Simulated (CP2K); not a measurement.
# CH5AlO (SMILES [CH3][AlH][OH]): B3LYP/6-31G(d) (spherical functions)

What is the energy change on altering one bond length of CH5AlO at B3LYP/6-31G* (spherical functions)? 

The results are computed with CP2K 2026.2.

1 further run of the same task is left out (set aside as unsound or not needed).

**1. The structure to begin with**

CH5AlO has 8 atoms, charge 0, and is taken as a singlet. SMILES: `[CH3][AlH][OH]`. Geometry: relaxed at PBE0-D4/def2-TZVP. This is one conformer, not always the lowest.

Bond lengths: C1–Al2 1.941 Å, Al2–O3 1.701 Å, C1–H4 1.095 Å, C1–H5 1.092 Å, C1–H6 1.095 Å, Al2–H7 1.589 Å, O3–H8 0.956 Å. Angles: C1–Al2–O3 117.6°, C1–Al2–H7 124.2°, O3–Al2–H7 118.3°, Al2–C1–H4 111.0°, Al2–C1–H5 111.9°, Al2–C1–H6 111.2°, Al2–O3–H8 122.5°, H4–C1–H5 107.9°, H4–C1–H6 106.4°, H5–C1–H6 108.2°.

**2. The energy at B3LYP/6-31G(d) (spherical functions)**

Contents of molecule.xyz:

```xyz
8

C     -0.777900     0.982200    -0.070900
Al     0.579700    -0.394200    -0.239900
O      0.544600    -1.676400     0.876800
H     -0.325100     1.954500     0.149300
H     -1.491400     0.755400     0.724300
H     -1.335700     1.105000    -1.004800
H      1.716800    -0.394500    -1.350200
H      1.181200    -2.389100     0.859500
```

Contents of calc.inp:

```
&GLOBAL
  PROJECT_NAME calc
  RUN_TYPE ENERGY
  PRINT_LEVEL MEDIUM
&END GLOBAL

&FORCE_EVAL
  METHOD QUICKSTEP
  &DFT
    BASIS_SET_FILE_NAME ./6_31gs.basis
    POTENTIAL_FILE_NAME POTENTIAL
    &QS
      METHOD GAPW
      EPS_DEFAULT 1.0E-10
    &END QS
    &MGRID
      CUTOFF 280
      REL_CUTOFF 50
      NGRIDS 4
    &END MGRID
    &POISSON
      PERIODIC NONE
      POISSON_SOLVER MULTIPOLE
    &END POISSON
    &SCF
      SCF_GUESS ATOMIC
      EPS_SCF 1.0E-07
      MAX_SCF 150
      ADDED_MOS 10
      &DIAGONALIZATION
        ALGORITHM STANDARD
      &END DIAGONALIZATION
      &MIXING
        METHOD DIRECT_P_MIXING
        ALPHA 0.4
      &END MIXING
    &END SCF
    &XC
      &XC_FUNCTIONAL
        &HYB_GGA_XC_B3LYP
        &END HYB_GGA_XC_B3LYP
      &END XC_FUNCTIONAL
      &HF
        FRACTION 0.2
        &SCREENING
          EPS_SCHWARZ 1.0E-10
        &END SCREENING
        &MEMORY
          MAX_MEMORY 1050
        &END MEMORY
      &END HF
    &END XC
    &PRINT
      &MOMENTS
        PERIODIC F
        REFERENCE COM
        MAX_MOMENT 1
      &END MOMENTS
      &MO ON
        ENERGIES T
        OCCUPATION_NUMBERS T
        NDIGITS 6
        &EACH
          QS_SCF 0
        &END EACH
        ADD_LAST NUMERIC
      &END MO
      &LOWDIN ON
      &END LOWDIN
      &HIRSHFELD OFF
      &END HIRSHFELD
    &END PRINT
  &END DFT
  &SUBSYS
    &CELL
      ABC 10.2 11.3 9.2
      PERIODIC NONE
    &END CELL
    &TOPOLOGY
      COORD_FILE_NAME molecule.xyz
      COORD_FILE_FORMAT XYZ
      &CENTER_COORDINATES
      &END CENTER_COORDINATES
    &END TOPOLOGY
    &KIND C
      BASIS_SET 6-31Gs
      POTENTIAL ALL
      LEBEDEV_GRID 194
      RADIAL_GRID 100
    &END KIND
    &KIND Al
      BASIS_SET 6-31Gs
      POTENTIAL ALL
      LEBEDEV_GRID 194
      RADIAL_GRID 100
    &END KIND
    &KIND O
      BASIS_SET 6-31Gs
      POTENTIAL ALL
      LEBEDEV_GRID 194
      RADIAL_GRID 100
    &END KIND
    &KIND H
      BASIS_SET 6-31Gs
      POTENTIAL ALL
      LEBEDEV_GRID 194
      RADIAL_GRID 100
    &END KIND
  &END SUBSYS
&END FORCE_EVAL
```

Command:

```console
$ OMP_NUM_THREADS=1 cp2k.psmp calc.inp > calc.out
```

Standard output:

```text
CP2K| version string:                                       CP2K version 2026.2
 CP2K| Input file name                                                  calc.inp

 GLOBAL| Basis set file name                                      ./6_31gs.basis
 GLOBAL| Potential file name                                           POTENTIAL
 GLOBAL| Coordinate file name                                       molecule.xyz
 GLOBAL| Method name                                                        CP2K
 GLOBAL| Project name                                                       calc
 GLOBAL| Run type                                                         ENERGY
 GLOBAL| FFT library                                                       FFTW3
 GLOBAL| Diagonalization library                                       ScaLAPACK
 GLOBAL| Global print level                                               MEDIUM
 GLOBAL| Total number of message passing processes                             1
 GLOBAL| Number of threads for this process                                    1
 GLOBAL| CPU model name                                                  UNKNOWN

 CELL| Volume [angstrom^3]:                                          1060.392000
 CELL| Vector a [angstrom]:      10.200     0.000     0.000   |a| =    10.200000
 CELL| Vector b [angstrom]:       0.000    11.300     0.000   |b| =    11.300000
 CELL| Vector c [angstrom]:       0.000     0.000     9.200   |c| =     9.200000
 CELL| Angle (b,c), alpha [degree]:                                    90.000000
 CELL| Angle (a,c), beta  [degree]:                                    90.000000
 CELL| Angle (a,b), gamma [degree]:                                    90.000000
 CELL| Numerically orthorhombic:                                             YES
 CELL| Periodicity                                                          NONE

 GENERATE|  Preliminary Number of Bonds generated:                             0
 GENERATE|  Achieved consistency in connectivity generation.

 PW_GRID| Information for grid number                                          1
 PW_GRID| Cutoff [a.u.]                                                     24.9
 PW_GRID| spherical cutoff:                                                   NO
 PW_GRID|   Bounds   1              0      49                Points:          50
 PW_GRID|   Bounds   2              0      49                Points:          50
 PW_GRID|   Bounds   3              0      49                Points:          50
 PW_GRID| Volume element (a.u.^3)  0.5725E-01     Volume (a.u.^3)      7155.8800
 PW_GRID| Grid span                                                    HALFSPACE

 DFT| Spin restricted Kohn-Sham (RKS) calculation                            RKS
 DFT| Multiplicity                                                             1
 DFT| Number of spin states                                                    1
 DFT| Charge                                                                   0
 DFT| Self-interaction correction (SIC)                                       NO
 DFT| Cutoffs: density                                              1.000000E-10
 DFT|          gradient                                             1.000000E-10
 DFT|          tau                                                  1.000000E-10
 DFT|          cutoff_smoothing_range                               0.000000E+00
 DFT| XC density smoothing                                                  NONE
 DFT| XC derivatives                                                          PW

 FUNCTIONAL| HYB_GGA_XC_B3LYP:
 FUNCTIONAL| {scale=1.000, spin-unpolarized}

[... 248 lines left out ...]
  Step     Update method      Time    Convergence         Total energy    Change
[... 1 line left out ...]
  Decoupling Energy:                                               0.0000540037
[... 2 lines left out ...]
  Decoupling Energy:                                               0.0001154112
[... 1 line left out ...]
  Decoupling Energy:                                               0.0001039225
[... 1 line left out ...]
  Decoupling Energy:                                               0.0001001340
[... 1 line left out ...]
  Decoupling Energy:                                               0.0000980689
[... 1 line left out ...]
  Decoupling Energy:                                               0.0000969701
     6 DIIS/Diag.  0.33E-02    1.2     0.05193406      -358.8161202189  1.63E-03
  Decoupling Energy:                                               0.0000952370
     7 DIIS/Diag.  0.83E-03    1.2     0.00183409      -358.8151652658  9.55E-04
  Decoupling Energy:                                               0.0000950615
     8 DIIS/Diag.  0.18E-03    1.2     0.00106148      -358.8151665485 -1.28E-06
  Decoupling Energy:                                               0.0000952296
     9 DIIS/Diag.  0.40E-03    1.2     0.00078071      -358.8151663250  2.24E-07
  Decoupling Energy:                                               0.0000951435
    10 DIIS/Diag.  0.39E-04    1.2     0.00002349      -358.8151666455 -3.21E-07
  Decoupling Energy:                                               0.0000951495
    11 DIIS/Diag.  0.10E-04    1.2     0.00000611      -358.8151666464 -8.94E-10
  Decoupling Energy:                                               0.0000951477
    12 DIIS/Diag.  0.50E-05    1.2     0.00000205      -358.8151666464 -2.60E-11
  Decoupling Energy:                                               0.0000951483
    13 DIIS/Diag.  0.56E-06    1.2     0.00000029      -358.8151666464 -1.28E-11
  Decoupling Energy:                                               0.0000951484
    14 DIIS/Diag.  0.27E-06    1.2     0.00000010      -358.8151666464 -5.68E-13

  *** SCF run converged in    14 steps ***

  Electronic density on regular grids:        -22.9211835421        9.0788164579
  Core density on regular grids:               32.0000000000        0.0000000000
  Hard and soft densities (Lebedev):          -48.3631126279      -39.2842965761
  Total Rho_soft + Rho1_hard - Rho1_soft      -31.9999995939
  Total charge density (r-space):               0.0000004061
  Total Rho_soft + Rho0_soft (g-space):        -0.0000035962

  Overlap energy of the core charge distribution:               0.00000246013363
  Self energy of the core charge distribution:               -215.01750288523431
  Core Hamiltonian energy:                                   -144.03166685337001
  Hartree energy:                                              63.40293423289570
  Exchange-correlation energy:                                 -9.80431294803811
  Hartree-Fock Exchange energy:                                -6.68138517005315

  GAPW| Exc from hard and soft atomic rho1:                   -18.16433211660636
  GAPW| local Eh = 1 center integrals:                        -28.51890336616478

  Total energy:                                              -358.81516664643743

 MO| EIGENVALUES AND OCCUPATION NUMBERS
 MO|
 MO|  Index      Eigenvalue [a.u.]        Eigenvalue [eV]             Occupation
 MO|      1             -56.020261           -1524.388815               2.000000
 MO|      2             -19.119070            -520.256365               2.000000
 MO|      3             -10.145131            -276.063057               2.000000
[... 22 lines of this table left out ...]
 MO|     26               0.229824               6.253819               0.000000
 MO| Sum:                                                              32.000000
 MO| E(Fermi):           -0.277766 a.u.         -7.558396 eV
 MO| Band gap:            0.261028 a.u.          7.102932 eV

 !-----------------------------------------------------------------------------!
                     Mulliken Population Analysis

 #  Atom  Element  Kind  Atomic population                           Net charge
       1     C        1          6.712137                             -0.712137
       2     Al       2         12.324224                              0.675776
       3     O        3          8.757288                             -0.757288
[... 4 lines of this table left out ...]
       8     H        4          0.582159                              0.417841
 # Total charge                             32.000000                 -0.000000

 !-----------------------------------------------------------------------------!

 LOWDIN POPULATION ANALYSIS

 #  Atom  Element  Kind  Atomic population                           Net charge
       1     C        1          6.612373                             -0.612373
       2     Al       2         12.583544                              0.416456
       3     O        3          8.498718                             -0.498718
[... 4 lines of this table left out ...]
       8     H        4          0.671316                              0.328684
 # Total charge                             32.000000                  0.000000

 ELECTRIC/MAGNETIC MOMENTS
  Reference Point [Bohr]              9.88910777     10.31254210      9.33133643
  Charges
    Electronic=    -32.00000000    Core=    32.00000000    Total=     0.00000000
  Dipoles are based on the traditional operator.
  Dipole moment [Debye]
    X=  0.5418348E+00 Y= -0.1761118E+00 Z= -0.3762838E+00  Total=      0.6827810

 ENERGY| Total FORCE_EVAL ( QS ) energy [hartree]           -358.815166646437433

 MEMORY| Estimated peak process memory [MiB]                                 625

 -------------------------------------------------------------------------------
 ----                             MULTIGRID INFO                            ----
 -------------------------------------------------------------------------------
 count for grid        1:          13349          cutoff [a.u.]          140.00
 count for grid        2:           1615          cutoff [a.u.]           46.67
 count for grid        3:            619          cutoff [a.u.]           15.56
 count for grid        4:             45          cutoff [a.u.]            5.19
 total gridlevel count  :          15628

 -------------------------------------------------------------------------------
 -                                                                             -
 -                                T I M I N G                                  -
 -                                                                             -
 -------------------------------------------------------------------------------
 SUBROUTINE                       CALLS  ASD         SELF TIME        TOTAL TIME
                                MAXIMUM       AVERAGE  MAXIMUM  AVERAGE  MAXIMUM
 CP2K                                 1  1.0    0.014    0.014   19.638   19.638
 qs_energies                          1  2.0    0.000    0.000   19.354   19.354
 scf_env_do_scf                       1  3.0    0.000    0.000   19.229   19.229
 scf_env_do_scf_inner_loop           14  4.0    0.001    0.001   19.229   19.229
 qs_ks_update_qs_env                 14  5.0    0.000    0.000   18.226   18.226
 rebuild_ks_matrix                   14  6.0    0.000    0.000   18.225   18.225
 qs_ks_build_kohn_sham_matrix        14  7.0    0.002    0.002   18.225   18.225
 qs_vxc_create                       14  8.0    0.000    0.000   10.540   10.540
 xc_vxc_pw_create                    14  9.0    0.075    0.075   10.540   10.540
 xc_functional_eval                 238 10.1    0.001    0.001    9.463    9.463
 libxc_lda_eval                     238 11.1    9.460    9.460    9.462    9.462
 xc_rho_set_and_dset_create          14 10.0    0.053    0.053    8.705    8.705
 fft_wrap_pw1pw2                    257 10.3    0.003    0.003    4.463    4.463
 fft_wrap_pw1pw2_140                170 11.7    0.050    0.050    4.324    4.324
 calculate_vxc_atom                  14  8.0    0.222    0.222    3.323    3.323
 -------------------------------------------------------------------------------

 -------------------------------------------------------------------------------
```

It took 20 s on 1 thread of Arm Neoverse V2, shared host; peak memory 0.61 GiB.

(Continued in part 2 of 2.)
